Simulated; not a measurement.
Relative stability

The two ends of one reaction step of C₂H₅Cl₂ (charge -1), singlet (PBE0-D4/def2-TZVPD).

A:

```
9
angstrom
Cl -1.3912 -1.8451 -0.6355
C -0.1532 -0.7106 0.0703
C -0.3220 0.6848 -0.4560
H -0.2001 0.7185 -1.5415
Cl 2.3628 0.6607 1.7689
H 0.8202 -1.1252 -0.1759
H -0.2718 -0.7576 1.1491
H 0.4599 1.2845 0.0224
H -1.3046 1.0901 -0.2018
```

B:

```xyz
9
angstrom
Cl -0.8443 0.2069 -3.0182
C 0.1913 -0.3982 0.5468
C 0.5539 -1.1057 1.6071
H -0.7446 1.5015 -2.1522
Cl -0.6398 2.7889 -1.2697
H -0.0219 -0.8533 -0.4154
H 0.0842 0.6820 0.5714
H 0.6569 -2.1866 1.5662
H 0.7642 -0.6355 2.5639
```

Computed with an electronic-structure code (basis: def2-TZVPPD); correlated methods freeze the cores. B3LYP uses VWN-RPA correlation.

Q: Which structure is lower at CCSD(T), and by how much? (To be estimated.)

A: The calculation gives: A, by 25.7 kJ/mol (electronic energy, against the other). By their contacts, A is a complex of C₂H₅Cl ([CH3][CH2][Cl]) + Cl, total charge -1 and B is a complex of HCl₂ ([Cl][H][Cl]) + C₂H₄ ([CH2][CH2]), total charge -1.

All methods give the same order:

| method | E(B) − E(A) (kJ/mol) |
| --- | --- |
| SPW92 | 22.5 |
| PBE-D4 | 12.7 |
| BLYP-D4 | 1.5 |
| r2SCAN-D4 | 18.9 |
| B97M-V | 25.4 |
| PBE0-D4 | 27.4 |
| B3LYP-D4 | 13.8 |
| r2SCAN0-D4 | 30.2 |
| BHLYP-D4 | 30.9 |
| CAM-B3LYP-D4 | 23.2 |
| wB97X-V | 36.8 |
| wB97M-V | 30.2 |
| B2PLYP | 18.0 |
| PBE-QIDH | 36.9 |
| RPA on PBE | 23.7 |
| HF | 40.9 |
| MP2 | 28.0 |
| CCSD | 30.7 |
| CCSD(T) | 25.7 |

T1 diagnostic: at most 0.010.

Labels in which every atom is bracketed show which atoms are joined, not bond orders.

For scale, one of the runs: CCSD(T)/def2-TZVPPD, 261 basis functions (an equivalent command: `dft run in.yaml --threads 4`). The run took 110 s on 4 CPU threads (shared host), with 6 GiB of host memory at its peak.
